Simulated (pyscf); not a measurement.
**Four-centre exchange: `[OH][Al]([OH])[OH]` + `[H][H]` → `[OH2]` + `[OH][AlH][OH]`**

Gas phase, singlet surface, charge 0. Bonds broken: O1–Al2, H8–H9. Bonds formed: O1–H8, Al2–H9. PySCF, gas phase, ωB97X-D3(BJ)/def2-SVP geometries.

Transition state (Å):

```xyz
9

O      0.6580    -0.4825     0.3303
Al    -0.8201     0.2372    -0.5196
O     -0.9563     0.1106    -2.2094
O     -2.1850     0.0254     0.4791
H      0.5385    -0.9432     1.1725
H     -0.2647     0.1939    -2.8664
H     -3.0926     0.0406     0.1712
H      0.6533     0.7571     0.3916
H      0.1638     1.6207     0.0261
```

One imaginary mode, 1239i cm⁻¹; descent along it reached the two sides named, in the forms told below.

```
bond    change  reactant side (Å)  saddle  product side
------  ------  -----------------  ------  ------------
O1–Al2  breaks              1.706   1.851         2.009
H8–H9   breaks              0.763   1.058           2.8
O1–H8    forms              2.494   1.241         0.968
Al2–H9   forms              2.343   1.783         1.591
```

Electronic energies relative to the separated reactants (kcal/mol):

```
level                   barrier  reaction energy  reverse barrier
----------------------  -------  ---------------  ---------------
ωB97X-D3(BJ)/def2-TZVP     23.2            +28.2             -5.0
PBE/def2-TZVP              18.9            +26.5             -7.6
r²SCAN/def2-TZVP           20.4            +29.9             -9.5
B3LYP-D3(BJ)/def2-TZVP     23.4            +28.4             -5.0
PBE0-D3(BJ)/def2-TZVP      20.0            +26.7             -6.7
M06-2X/def2-TZVP           25.1            +31.3             -6.2
ωB97M-D3(BJ)/def2-TZVP     23.6            +27.7             -4.1
HF/def2-TZVP               35.2            +26.6              8.5
```

With ωB97M-D3(BJ)/def2-TZVP energies and thermal terms (ideal gas, 1 atm, RRHO with modes under 100 cm⁻¹ raised to 100, one conformer, R ln 2 for chiral ones without a mode under 150 cm⁻¹), in kcal/mol:

| T (K) | ΔH‡ | ΔG‡ | ΔH | ΔG |
|---|---|---|---|---|
| 298 | 24.5 | 32.0 | +30.0 | +27.6 |
| 600 | 23.5 | 40.1 | +28.9 | +25.6 |
| 900 | 23.2 | 48.4 | +28.0 | +24.1 |
| 1200 | 23.3 | 56.8 | +27.3 | +22.9 |

On the product side the descent ends in an adduct with a Al–O contact, 22.1 kcal/mol under the separated species and 17.1 kcal/mol under the saddle at ωB97X-D3(BJ)/def2-TZVP. At ωB97X-D3(BJ)/def2-TZVP, PBE, r²SCAN, B3LYP-D3(BJ), PBE0-D3(BJ), M06-2X, ωB97M-D3(BJ) the saddle lies under the separated products, which points to a path from their complex (located at ωB97X-D3(BJ) alone), and parting the products costs more than the saddle. What is counted as broken (Al–O) persists as a longer contact in the product adduct; parting that adduct is a step of its own. At the saddle there is also a short Al–H contact that neither side keeps. One saddle was located; it need not be the lowest between these sides.
